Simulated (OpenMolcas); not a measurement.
**A workflow on BH2S (SMILES [BH]S)**

Aim: a single-point energy (UHF/STO-3G), then the energy (CASSCF(3,3)/STO-3G), then a single-point energy (CASPT2(3,3)/STO-3G), then the energy (SC-NEVPT2(3,3)/STO-3G), then a single-point energy (MRCI(3,3)/STO-3G) of BH2S. 

Program for the calculation: OpenMolcas 26.06.

### Step 1. Starting point

BH2S has 4 atoms, charge 0, and is taken as a doublet. SMILES: `[BH]S`. The B1–S2 distance was set to 3.012 Å, away from the relaxed value. At this shape a bond of the SMILES string is far longer than usual.

Bond lengths: B1–H3 1.159 Å, S2–H4 1.355 Å. A long bond or contact: B1–S2 3.012 Å.

### Step 2. The energy at UHF/STO-3G (run 1)

step1.inp

```
&GATEWAY
BasLib = $CurrDir
Coord
4
bohr
B      1.33077915    -2.72371140     2.62372221
S     -0.07254659     2.09723695    -0.05861930
H      1.06886311    -4.80360066     1.98618530
H     -1.12423587     1.29786390    -2.25215670
Basis = STO-3G
Group = NoSym
&SEWARD
&SCF
UHF
Spin = 2
Scramble = 0.25
PrOrbitals = 1 1
```

The basis set STO-3G is read from a file made from the Basis Set Exchange's data (not shown).

The run is started by

```
$ export MOLCAS_MEM=1860
$ pymolcas step1.inp > step1.log
```

What it wrote:

```text
--- Start Module: gateway ---
[...]
--- Stop Module: gateway /rc=_RC_ALL_IS_WELL_ ---
--- Start Module: seward ---
[...]
      Basis functions           16
--- Stop Module: seward /rc=_RC_ALL_IS_WELL_ ---
--- Start Module: scf ---
[...]
       Convergence after  31 Iterations
[...]
::    Total SCF energy                               -418.4784399455
[...]
      Total spin, S                                     0.7380114091
[...]
      Total electronic charge=   23.000000
      Total            charge=   -0.000000
[...]
      Dipole Moment (debye):
      Origin of the operator (angstrom)=    0.1444    0.3944    0.3145
                   X= -2.5158E-01               Y= -8.2278E-01               Z= -5.5374E-01           Total=  1.0232E+00
      Quadrupole Moment (debye*angstrom):
[...]
--- Stop Module: scf /rc=_RC_ALL_IS_WELL_ ---
[...]
```

Run time: 1.8 s. Hardware: 1 thread of Arm Neoverse V2, shared host; peak memory 0.37 GiB.

### Step 3. A single-point energy at CASSCF(3,3)/STO-3G (run 2)

step2.input

```
&GATEWAY
 BASLIB
 $CurrDir
 COORD
 4
 bohr
 B      1.33077915    -2.72371140     2.62372221
 S     -0.07254659     2.09723695    -0.05861930
 H      1.06886311    -4.80360066     1.98618530
 H     -1.12423587     1.29786390    -2.25215670
 BASIS
 STO-3G
 GROUP
 NoSym

&SEWARD

&RASSCF
 FILEORB
 $CurrDir/step1.UnaOrb
 SPIN
 2
 NACTEL
 3 0 0
 INACTIVE
 10
 RAS2
 3
 ORBLISTING
 Nothing
```

The basis set STO-3G is read from a file made from the Basis Set Exchange's data (not shown).

The run is started by

```
$ export MOLCAS_MEM=1860
$ pymolcas step2.input > step2.log
```

What it wrote:

```text
--- Start Module: gateway ---
[...]
--- Stop Module: gateway /rc=_RC_ALL_IS_WELL_ ---
--- Start Module: seward ---
[...]
      Basis functions           16
--- Stop Module: seward /rc=_RC_ALL_IS_WELL_ ---
--- Start Module: rasscf ---
[...]
      Number of active orbitals                  3
[...]
      Spin quantum number                      0.5
[...]
      Active orbitals                            3
[...]
      Number of CSFs                             8
[...]
      Number of root(s) required                 1
[...]
      Convergence after 10 iterations
[...]
      printout of CI-coefficients larger than  0.05 for root  1
      energy=    -418.486082
      conf/sym  111     Coeff  Weight
             1  2u0   0.86229 0.74354
             2  u20   0.07772 0.00604
             3  20u   0.07409 0.00549
             4  udu   0.33694 0.11353
             5  02u  -0.14673 0.02153
             6  uud   0.19334 0.03738
[...]
      Natural orbitals and occupation numbers for root  1
      sym 1:   1.675013   1.002075   0.322912
      ************************************************************************************************************************
      *                                                    Final results                                                     *
[...]
::    RASSCF root number  1 Total energy:   -418.48608207
[...]
      Total electronic charge=   23.000000
      Total            charge=   -0.000000
[...]
      Dipole Moment (debye):
      Origin of the operator (angstrom)=    0.1444    0.3944    0.3145
                   X= -2.0037E-01               Y= -7.9948E-01               Z= -4.4642E-01           Total=  9.3734E-01
      Quadrupole Moment (debye*angstrom):
[...]
--- Stop Module: rasscf /rc=_RC_ALL_IS_WELL_ ---
[...]
```

Run time: 1.5 s. Hardware: 1 thread of Arm Neoverse V2, shared host; peak memory 0.37 GiB.

### Step 4. The energy at CASPT2(3,3)/STO-3G (run 3)

step3.inp

```
>>> EXPORT MOLCAS_PRINT=2

&gateway
  baslib=$CurrDir
  coord
  4
  bohr
  B      1.33077915    -2.72371140     2.62372221
  S     -0.07254659     2.09723695    -0.05861930
  H      1.06886311    -4.80360066     1.98618530
  H     -1.12423587     1.29786390    -2.25215670
  basis=STO-3G
  group=NoSym

&seward

&rasscf
  fileorb=$CurrDir/step2.RasOrb
  spin=2
  nactel=3 0 0
  inactive=10
  ras2=3
  orblisting=Nothing

&caspt2
  imaginary=0.1
  frozen=6
```

The basis set STO-3G is read from a file made from the Basis Set Exchange's data (not shown).

The run is started by

```
$ export MOLCAS_MEM=1860
$ pymolcas step3.inp > step3.log
```

What it wrote:

```text
--- Start Module: gateway ---
[...]
--- Stop Module: gateway /rc=_RC_ALL_IS_WELL_ ---
[...]
      Basis functions           16
[...]
--- Start Module: rasscf ---
[...]
      Number of active orbitals                  3
[...]
      Spin quantum number                      0.5
[...]
      Active orbitals                            3
[...]
      Number of CSFs                             8
[...]
      Number of root(s) required                 1
[...]
      Convergence after  4 iterations
[...]
      printout of CI-coefficients larger than  0.05 for root  1
      energy=    -418.486082
      conf/sym  111     Coeff  Weight
             1  2u0   0.86229 0.74354
             2  u20   0.07772 0.00604
             3  20u   0.07409 0.00549
             4  udu   0.33694 0.11353
             5  02u  -0.14673 0.02153
             6  uud   0.19334 0.03738
[...]
      Natural orbitals and occupation numbers for root  1
      sym 1:   1.675013   1.002075   0.322912
      ************************************************************************************************************************
      *                                                    Final results                                                     *
[...]
::    RASSCF root number  1 Total energy:   -418.48608207
[...]
      Total electronic charge=   23.000000
      Total            charge=   -0.000000
[...]
      Dipole Moment (debye):
      Origin of the operator (angstrom)=    0.1444    0.3944    0.3145
                   X= -2.0037E-01               Y= -7.9948E-01               Z= -4.4643E-01           Total=  9.3734E-01
      Quadrupole Moment (debye*angstrom):
[...]
--- Stop Module: rasscf /rc=_RC_ALL_IS_WELL_ ---
--- Start Module: caspt2 ---
[...]
 ###    WARNING: User changed nr of frozen orbitals.                         ###
 ###############################################################################
[...]
      E2 (Variational):          -0.0333127382
      Total energy:            -418.5193948115
[...]
      Reference weight:           0.98179
[...]
::    CASPT2 Root  1     Total energy:   -418.51939481
[...]
--- Stop Module: caspt2 /rc=_RC_ALL_IS_WELL_ ---
[...]
```

Run time: 1.4 s. Hardware: 1 thread of Arm Neoverse V2, shared host; peak memory 0.37 GiB.

### Step 5. A single-point energy at SC-NEVPT2(3,3)/STO-3G (run 4)

step4.input

```
* BH2S NEVPT2

&GATEWAY
 BasLib=$CurrDir
 Coord
 4
 bohr
 B      1.33077915    -2.72371140     2.62372221
 S     -0.07254659     2.09723695    -0.05861930
 H      1.06886311    -4.80360066     1.98618530
 H     -1.12423587     1.29786390    -2.25215670
 Basis=STO-3G
 Group=NoSym

&SEWARD

&RASSCF
 FileOrb=$CurrDir/step2.RasOrb
 Spin=2
 Nactel=3 0 0
 Inactive=10
 Ras2=3
 OrbListing=Nothing

&CASPT2
 SC-NEVPT2
 Frozen=6
```

The basis set STO-3G is read from a file made from the Basis Set Exchange's data (not shown).

The run is started by

```
$ export MOLCAS_MEM=1860
$ pymolcas step4.input > step4.log
```

What it wrote:

```text
--- Start Module: gateway ---
[...]
--- Stop Module: gateway /rc=_RC_ALL_IS_WELL_ ---
[...]
      Basis functions           16
[...]
--- Start Module: rasscf ---
[...]
      Number of active orbitals                  3
[...]
      Spin quantum number                      0.5
[...]
      Active orbitals                            3
[...]
      Number of CSFs                             8
[...]
      Number of root(s) required                 1
[...]
      Convergence after  4 iterations
[...]
      printout of CI-coefficients larger than  0.05 for root  1
      energy=    -418.486082
      conf/sym  111     Coeff  Weight
             1  2u0   0.86229 0.74354
             2  u20   0.07772 0.00604
             3  20u   0.07409 0.00549
             4  udu   0.33694 0.11353
             5  02u  -0.14673 0.02153
             6  uud   0.19334 0.03738
[...]
      Natural orbitals and occupation numbers for root  1
      sym 1:   1.675013   1.002075   0.322912
      ************************************************************************************************************************
      *                                                    Final results                                                     *
[...]
::    RASSCF root number  1 Total energy:   -418.48608207
[...]
      Total electronic charge=   23.000000
      Total            charge=   -0.000000
[...]
      Dipole Moment (debye):
      Origin of the operator (angstrom)=    0.1444    0.3944    0.3145
                   X= -2.0037E-01               Y= -7.9948E-01               Z= -4.4643E-01           Total=  9.3734E-01
      Quadrupole Moment (debye*angstrom):
[...]
--- Stop Module: rasscf /rc=_RC_ALL_IS_WELL_ ---
--- Start Module: caspt2 ---
[...]
 ###    WARNING: User changed nr of frozen orbitals.                         ###
 ###############################################################################
[...]
      E2 (Variational):          -0.0318985098
[...]
      E2 (Variational):          -0.0318591690
      Total energy:            -418.5179412423
[...]
      Reference weight:           0.98363
[...]
::    SC-NEVPT2 Root  1     Total energy:   -418.51794124
[...]
--- Stop Module: caspt2 /rc=_RC_ALL_IS_WELL_ ---
[...]
```

Wall time 1.4 s (1 thread of Arm Neoverse V2, shared host); peak memory 0.37 GiB.

### Step 6. The energy at MRCI(3,3)/STO-3G (run 5)

step5.inp

```
&GATEWAY
 BasLib=$CurrDir
 Coord
 4
 bohr
 B      1.33077915    -2.72371140     2.62372221
 S     -0.07254659     2.09723695    -0.05861930
 H      1.06886311    -4.80360066     1.98618530
 H     -1.12423587     1.29786390    -2.25215670
 Basis=STO-3G
 Group=NoSym

&SEWARD

&RASSCF
 FileOrb=$CurrDir/step2.RasOrb
 Spin=2
 Nactel=3 0 0
 Inactive=10
 Ras2=3
 OrbListing=Nothing

&MOTRA
 LumOrb
 Frozen=6

&GUGA
 Electrons=11
 Spin=2
 Inactive=4
 Active=3
 CIAll=1

&MRCI
 SDCI
```

The basis set STO-3G is read from a file made from the Basis Set Exchange's data (not shown).

The run is started by

```
$ export MOLCAS_MEM=1860
$ pymolcas step5.inp > step5.log
```

What it wrote:

```text
--- Start Module: gateway ---
[...]
--- Stop Module: gateway /rc=_RC_ALL_IS_WELL_ ---
[...]
      Basis functions           16
[...]
      Number of active orbitals                  3
[...]
      Spin quantum number                      0.5
[...]
      Active orbitals                            3
[...]
      Number of CSFs                             8
[...]
      Number of root(s) required                 1
[...]
      Convergence after  4 iterations
[...]
      printout of CI-coefficients larger than  0.05 for root  1
      energy=    -418.486082
      conf/sym  111     Coeff  Weight
             1  2u0   0.86229 0.74354
             2  u20   0.07772 0.00604
             3  20u   0.07409 0.00549
             4  udu   0.33694 0.11353
             5  02u  -0.14673 0.02153
             6  uud   0.19334 0.03738
[...]
      Natural orbitals and occupation numbers for root  1
      sym 1:   1.675013   1.002075   0.322912
      ************************************************************************************************************************
      *                                                    Final results                                                     *
[...]
::    RASSCF root number  1 Total energy:   -418.48608207
[...]
      Dipole Moment (debye):
      Origin of the operator (angstrom)=    0.1444    0.3944    0.3145
                   X= -2.0037E-01               Y= -7.9948E-01               Z= -4.4643E-01           Total=  9.3734E-01
      Quadrupole Moment (debye*angstrom):
[...]
      *** WARNING: Default frozen orbitals is overwritten by user input.
      *** Default values:   6
[...]
--- Start Module: guga ---
[...]
--- Stop Module: guga /rc=_RC_ALL_IS_WELL_ ---
--- Start Module: mrci ---
[...]
       (But an ACPF correction will be computed)
       USE THE DEFAULT ACPF G-VALUE GFAC=  0.18181818181818182
[...]
                      CI ENERGY:  -418.54026141
[...]
                ACPF CORRECTION:    -0.00278298
[...]
      Total electronic charge=   23.000000
      Total            charge=    0.000000
[...]
     ACPF CORRECTION:     -0.00278298
[...]
  CI State   1     Total energy:   -418.54026141     QDav:     -0.00344070     QACPF:     -0.00278298
[...]
--- Stop Module: mrci /rc=_RC_ALL_IS_WELL_ ---
[...]
```

It took 1.7 s on 1 thread of Arm Neoverse V2, shared host; peak memory 0.37 GiB.

### Step 7. What came out

| quantity | value |
| --- | --- |
| run 1, UHF/STO-3G: total energy | -418.47844 Eh |
| run 1, UHF/STO-3G: dipole moment | 1.02 D |
| run 1, UHF/STO-3G: HOMO energy (highest over α and β) | -6.46 eV |
| run 1, UHF/STO-3G: LUMO energy (lowest over α and β) | 6.15 eV |
| run 1, UHF/STO-3G: ⟨S²⟩ | 1.283 |
| run 2, CASSCF(3,3)/STO-3G: total energy | -418.48608 Eh |
| run 2, CASSCF(3,3)/STO-3G: dipole moment (CASSCF density) | 0.94 D |
| run 3, CASPT2(3,3)/STO-3G: total energy | -418.51939 Eh |
| run 3, CASPT2(3,3)/STO-3G: dipole moment (CASSCF density) | 0.94 D |
| run 4, SC-NEVPT2(3,3)/STO-3G: total energy | -418.51794 Eh |
| run 4, SC-NEVPT2(3,3)/STO-3G: dipole moment (CASSCF density) | 0.94 D |
| run 5, MRCI(3,3)/STO-3G: total energy | -418.54026 Eh |
| run 5, MRCI(3,3)/STO-3G: dipole moment (CASSCF density) | 0.94 D |

In words: ⟨S²⟩ (run 1, UHF/STO-3G) is 1.28 where a pure doublet has 0.75: the reference is spin-contaminated. Mulliken charges (run 3, CASPT2(3,3)/STO-3G) of the CASSCF density run from -0.10 on H3 to +0.12 on B1; they depend strongly on the basis. Mulliken charges (run 4, SC-NEVPT2(3,3)/STO-3G) of the CASSCF density run from -0.10 on H3 to +0.12 on B1.
